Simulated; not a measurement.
The input, for the program:

```yaml
crystal:
  periodic: [false, false, false]
  atoms:
    - {symbol: Ge, position_ang: [0.000000, 0.013184, 1.181237]}
    - {symbol: Ge, position_ang: [0.000000, -0.034339, -1.223364]}
    - {symbol: H, position_ang: [0.000000, 1.219299, 2.151804]}
    - {symbol: H, position_ang: [0.000000, -1.255242, 2.068613]}
    - {symbol: H, position_ang: [0.000000, 1.560523, -1.184463]}
basis:
  gaussian: {orbitals: STO-3G}
correlation: {method: sc_nevpt2, electrons: outside_noble_gas, active_space: {window: {electrons: 3, orbitals: 3}}}
magnetization: {spin_polarized: true, initial_magnetization: 1}
```

```sh
$ dft run in.yaml --threads 1 --pin off --events-out ev --progress --plain --max-ram 2393MiB
```

**Question.** How does this run end?

**Answer.** Refused. The input was made wrong on purpose (active space on unrestricted orbitals), so the run isn't a sound calculation of what was asked.
```
Error: invalid value for `correlation.active_space`: it starts from restricted Hartree–Fock orbitals; set hamiltonian.xc: hf without magnetization.spin_polarized
```

The run behind this (5 atoms in its input) lasted 0.03 s of wall time on one thread of AMD EPYC 9R14. The host was shared with other jobs. The program was a development build.
